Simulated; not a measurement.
Input (B3LYP/def2-TZVPD):

Input:
```yaml
crystal:
  periodic: [false, false, false]
  atoms:
    - {symbol: N, position_ang: [-0.00000000, -0.00000000, -0.12998002]}
    - {symbol: H, position_ang: [0.00000000, 0.00000000, 0.90986017]}
basis:
  gaussian:
    orbitals: def2-TZVPD
hamiltonian:
  xc: {name: B3LYP}
total_charge: -1
magnetization: {spin_polarized: true, initial_magnetization: 1}
```

End of the output:

```
integrals: 0.00 GiB planned
230 factors; their error is unknown
mean field: 0.08 GiB planned
mean field evaluation 1: about -1502.0426 eV, gradient 1.8e1 eV
mean field evaluation 2: about -1499.6255 eV, gradient 3.1e1 eV
mean field evaluation 4: about -1503.5232 eV, gradient 3.6e-1 eV
mean field evaluation 8: about -1503.5224 eV, gradient 1.5e-1 eV
mean field evaluation 16: about -1503.5225 eV, gradient 3.0e-5 eV
mean field -1503.52248423 eV, -55.2534321712 hartree, gradient 3.0e-5 eV, S^2 0.754560; 0 other end points of the search recorded, 0 dependent functions left out
reference -1503.52265485 eV, -55.2534384413 hartree; 5, 4 occupied and 41, 42 virtual orbitals, 230 factors
Total energy: -1503.52265485 eV, -55.2534384413 hartree
```
